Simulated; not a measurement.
Born–Oppenheimer molecular dynamics of BH₄NO (7 atoms, charge 0, multiplicity 1). It starts from a relaxed structure.

Theory: RKS PBE-D4/def2-SVP.

```
ensemble        : NVT, Langevin thermostat
time step       : 0.5 fs
steps asked     : 250
set temperature : 300 K
friction        : 0.005 /fs
seed            : 134588
```

Frames 10 fs apart, positions in Å.

Velocities at 5 fs (Å/ps):

```
B -0.23 2.30 0.26
N 1.36 4.37 1.86
H 5.63 -0.85 -7.48
H -16.86 -33.25 -12.15
H -0.80 -15.07 11.26
O -1.91 -1.89 0.14
H -20.82 0.43 24.28
```

```xyz
7
Properties=species:S:1:pos:R:3 time_fs=5 energy_less_start_eV=0.063 T=203
B 0.023 -0.031 0.039
N -0.023 -0.025 1.439
H -0.838 -0.260 2.004
H 0.811 0.032 2.026
H 1.112 0.165 -0.487
O -1.071 -0.361 -0.776
H -1.871 -0.512 -0.201
7
Properties=species:S:1:pos:R:3 time_fs=15 energy_less_start_eV=0.157 T=111
B 0.015 -0.049 0.016
N -0.023 0.024 1.450
H -0.877 -0.287 1.922
H 0.808 -0.207 1.980
H 1.113 0.069 -0.544
O -1.078 -0.362 -0.747
H -1.916 -0.511 -0.177
7
Properties=species:S:1:pos:R:3 time_fs=25 energy_less_start_eV=0.149 T=118
B 0.026 -0.111 0.021
N -0.027 0.054 1.438
H -0.856 -0.264 1.960
H 0.818 -0.138 1.968
H 1.017 0.096 -0.646
O -1.104 -0.350 -0.729
H -1.966 -0.557 -0.229
7
Properties=species:S:1:pos:R:3 time_fs=35 energy_less_start_eV=0.077 T=283
B -0.009 -0.138 0.027
N -0.014 0.043 1.414
H -0.809 -0.135 2.018
H 0.806 0.222 1.970
H 1.022 0.056 -0.555
O -1.137 -0.343 -0.738
H -1.933 -0.470 -0.135
7
Properties=species:S:1:pos:R:3 time_fs=45 energy_less_start_eV=0.137 T=180
B -0.025 -0.115 0.009
N -0.001 0.012 1.435
H -0.824 0.039 2.031
H 0.774 0.561 1.780
H 1.109 -0.116 -0.502
O -1.162 -0.338 -0.738
H -1.940 -0.343 -0.153
7
Properties=species:S:1:pos:R:3 time_fs=55 energy_less_start_eV=0.187 T=117
B -0.037 -0.135 0.019
N 0.011 0.010 1.445
H -0.832 0.216 1.980
H 0.734 0.637 1.773
H 0.989 -0.153 -0.683
O -1.184 -0.333 -0.731
H -2.007 -0.273 -0.282
7
Properties=species:S:1:pos:R:3 time_fs=65 energy_less_start_eV=0.108 T=199
B -0.073 -0.173 0.026
N 0.018 0.051 1.414
H -0.836 0.304 1.904
H 0.877 0.376 1.842
H 0.933 -0.130 -0.653
O -1.210 -0.330 -0.712
H -2.022 -0.292 -0.238
7
Properties=species:S:1:pos:R:3 time_fs=75 energy_less_start_eV=0.068 T=281
B -0.060 -0.184 0.003
N 0.005 0.109 1.392
H -0.735 0.349 2.037
H 0.916 -0.014 1.854
H 0.990 -0.353 -0.566
O -1.254 -0.325 -0.702
H -1.990 -0.305 -0.085
7
Properties=species:S:1:pos:R:3 time_fs=85 energy_less_start_eV=0.172 T=169
B -0.086 -0.192 -0.004
N 0.018 0.166 1.389
H -0.753 0.245 2.050
H 0.847 -0.262 1.813
H 0.918 -0.594 -0.591
O -1.270 -0.314 -0.673
H -2.007 -0.198 -0.023
7
Properties=species:S:1:pos:R:3 time_fs=95 energy_less_start_eV=0.184 T=179
B -0.125 -0.253 0.044
N 0.052 0.183 1.377
H -0.787 0.205 1.940
H 0.807 -0.241 1.948
H 0.834 -0.571 -0.684
O -1.300 -0.295 -0.646
H -2.149 -0.044 -0.167
7
Properties=species:S:1:pos:R:3 time_fs=105 energy_less_start_eV=0.159 T=208
B -0.146 -0.326 0.063
N 0.052 0.171 1.392
H -0.761 0.338 1.964
H 0.924 -0.004 1.940
H 0.850 -0.609 -0.559
O -1.344 -0.272 -0.651
H -2.157 0.126 -0.199
7
Properties=species:S:1:pos:R:3 time_fs=115 energy_less_start_eV=0.119 T=295
B -0.189 -0.347 0.077
N 0.019 0.113 1.402
H -0.568 0.600 2.072
H 1.009 0.248 1.686
H 0.729 -0.903 -0.493
O -1.362 -0.248 -0.647
H -2.005 0.236 -0.063
```

Of the whole run (125 fs, mean temperature of the second half 225 K): The mean temperature of the second half is 25 % below the set value. A run of 0.12 ps of so small a system gives no equilibrium averages.

The run took 2.4 min on 1 thread of Intel(R) Xeon(R) 6975P-C (Granite Rapids), on a shared host, peak memory 0.12 GiB.
